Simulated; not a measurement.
Atom: oxygen atom, O, net charge 0, triplet state.

Parts of the frozen-core correlation energy in def2-SVP (unnamed code hartree). Frozen orbitals: 1; correlated occupied orbitals by spin: 4 and 2; virtual: 9 and 11. UHF or UKS for open shells. No spin-orbit coupling. No relativistic terms.

| term | value |
|---|---|
| reference (HF) | -74.72010 |
| MP2 opposite-spin | -0.07546 |
| MP2 same-spin | … |
| CCSD correlation | … |
| (T) | … |
| CCSDT minus CCSD(T) | -0.00013 |
| CCSDT(Q) minus CCSD(T) | -0.00019 |
| T1 diagnostic | 0.003 |
| largest doubles amplitude | 0.054 |
| <S^2> of the reference | 2.005 |

**Question.** Complete the blanks.

**Answer.** 
- MP2 same-spin, value: -0.02584
- CCSD correlation, value: -0.11654
- (T), value: -0.00083
